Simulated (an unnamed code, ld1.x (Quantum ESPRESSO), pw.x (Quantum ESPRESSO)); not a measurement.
## From atom to crystal: PAW potential for Rb

ld1.x (Quantum ESPRESSO) 7.5 input, shortened:

```
&input
   title='Rb', zed=37., rel=1, dft='PBE', iswitch=3,
   config='[Kr] 4d-2 5s1 5p0'
 /
 &inputp
   pseudotype=3, lpaw=.true., tm=.true., lloc=-1, rcloc=2.35,
   nlcc=.true., new_core_ps=.true., rcore=1.95,
   which_augfun='BG', rmatch_augfun=1.55
 /
5
4S  1  0   2.00   0.00  2.15  2.75  0.0
5S  2  0   1.00   0.00  2.15  2.75  0.0
4P  2  1   6.00   0.00  3.40  3.60  0.0
5P  3  1   0.00   0.00  3.40  3.60  0.0
4D  3  2  -2.00   0.05  3.00  4.20  0.0
 &test
   configts(1)='4s2 4p6 5s1 5p0'
 /
```

Crystal test: fcc Rb in pw.x 7.5, no spin, 8³ k-points, Fermi–Dirac smearing 0.01 Ry, cutoffs 40/320 Ry. The lattice is a test structure that the element need not adopt, and mesh and smearing are coarse.

pw.x input:

```
&control
  calculation='scf', prefix='x', pseudo_dir='./', outdir='./tmp', tstress=.true., disk_io='none'
/
&system
  ibrav=0, nat=1, ntyp=1, ecutwfc=40, ecutrho=320, nbnd=12,
  occupations='smearing', smearing='fd', degauss=0.01
/
&electrons
  conv_thr=1e-09, mixing_beta=0.4, electron_maxstep=70
/
ATOMIC_SPECIES
Rb 1.0 Rb.UPF
CELL_PARAMETERS angstrom
  0.00000000 3.58444938 3.58444938
  3.58444938 0.00000000 3.58444938
  3.58444938 3.58444938 0.00000000
ATOMIC_POSITIONS crystal
Rb 0.0000 0.0000 0.0000
K_POINTS automatic
8 8 8 0 0 0
```

```bash
pw.x < Rb.scf.in > Rb.scf.out
```

Task: How does the run end?

Result: Failed (cdiaghg: S matrix not positive definite). The atomic test gives a lowest overlap eigenvalue of -5.57 in the p channel. The ghost test of this file was not conclusive. Its overlap operator is not positive definite. The log shows:

```
Message from routine setup:
     using ibrav=0 with symmetry is DISCOURAGED, use correct ibrav instead
     lattice parameter (alat)  =       9.5794  a.u.
     unit-cell volume          =     621.5756 (a.u.)^3
     number of electrons       =         9.00
     number of Kohn-Sham states=           12
     kinetic-energy cutoff     =      40.0000  Ry
     charge density cutoff     =     320.0000  Ry
     scf convergence threshold =      1.0E-09
     Exchange-correlation= SLA  PW   PBX  PBC
     number of k points=    29  Fermi-Dirac smearing, width (Ry)=  0.0100
     negative rho (up, down):  4.614E-06 0.000E+00
     Error in routine cdiaghg (18):
     S matrix not positive definite
```
